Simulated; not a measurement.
Geometry optimisation, RKS PBE0/STO-3G.

The input (input.yaml):

```yaml
crystal:
  periodic: [false, false, false]
  atoms:
    - { symbol: C, position_ang: [-0.2474, 1.0311, 0.4193] }
    - { symbol: "N", position_ang: [-0.4748, -0.1955, 0.5435] }
    - { symbol: C, position_ang: [0.1763, -1.0106, -0.3376] }
    - { symbol: S, position_ang: [0.182, -2.6755, -0.3036] }
    - { symbol: H, position_ang: [0.3612, 1.5242, -0.3731] }
    - { symbol: H, position_ang: [-0.8213, 1.7876, 1.0803] }
    - { symbol: H, position_ang: [-0.97932, -0.92789, 1.08263] }
basis:
  gaussian: { orbitals: STO-3G }
hamiltonian:
  xc: pbe0
relax:
  f_tol: 0.02
  max_steps: 50
```

Launched with:

```bash
$ dft run input.yaml --threads 1 --pin off --max-ram 2048MiB --backend cpu --events-out ev --progress --plain --runs-dir out
```

Task: Where does it end, and by what steps?

Result: The forces met the threshold. Limits of this set-up: minimal basis. After 15 steps the energy has fallen by 2.754 eV; S4 moved furthest, 0.94 Å. The start is strongly strained (largest force component 13 eV/Å).

```json
{"step": "0", "energy less start (eV)": "0.0000", "largest force component (eV/Å)": "12.531", "accepted": "yes"}
{"step": "1", "energy less start (eV)": "-1.5385", "largest force component (eV/Å)": "3.236", "accepted": "yes"}
{"step": "2", "energy less start (eV)": "-2.0905", "largest force component (eV/Å)": "3.053", "accepted": "yes"}
{"step": "3", "energy less start (eV)": "-2.2626", "largest force component (eV/Å)": "3.421", "accepted": "yes"}
{"step": "4", "energy less start (eV)": "-2.5622", "largest force component (eV/Å)": "1.589", "accepted": "yes"}
{"step": "5", "energy less start (eV)": "-2.6727", "largest force component (eV/Å)": "0.317", "accepted": "yes"}
{"step": "6", "energy less start (eV)": "-2.6972", "largest force component (eV/Å)": "0.777", "accepted": "yes"}
{"step": "7", "energy less start (eV)": "-2.7198", "largest force component (eV/Å)": "0.620", "accepted": "yes"}
{"step": "8", "energy less start (eV)": "-2.7343", "largest force component (eV/Å)": "0.368", "accepted": "yes"}
{"step": "9", "energy less start (eV)": "-2.7430", "largest force component (eV/Å)": "0.261", "accepted": "yes"}
{"step": "10", "energy less start (eV)": "-2.7516", "largest force component (eV/Å)": "0.190", "accepted": "yes"}
{"step": "11", "energy less start (eV)": "-2.7532", "largest force component (eV/Å)": "0.107", "accepted": "yes"}
{"step": "12", "energy less start (eV)": "-2.7532", "largest force component (eV/Å)": "0.106", "accepted": "yes"}
{"step": "13", "energy less start (eV)": "-2.7493", "largest force component (eV/Å)": "0.545", "accepted": "no"}
{"step": "14", "energy less start (eV)": "-2.7536", "largest force component (eV/Å)": "0.060", "accepted": "yes"}
{"step": "15", "energy less start (eV)": "-2.7538", "largest force component (eV/Å)": "0.008", "accepted": "yes"}
```

```xyz
7
Properties=species:S:1:pos:R:3
C -0.170 0.975 0.488
N -0.509 -0.322 0.728
C -0.433 -1.426 -0.255
S 0.867 -2.205 -0.742
H 0.663 1.159 -0.191
H -0.865 1.780 0.737
H -1.355 -0.428 1.346
```

Time of the run: 12 s on 1 CPU thread of a shared host.
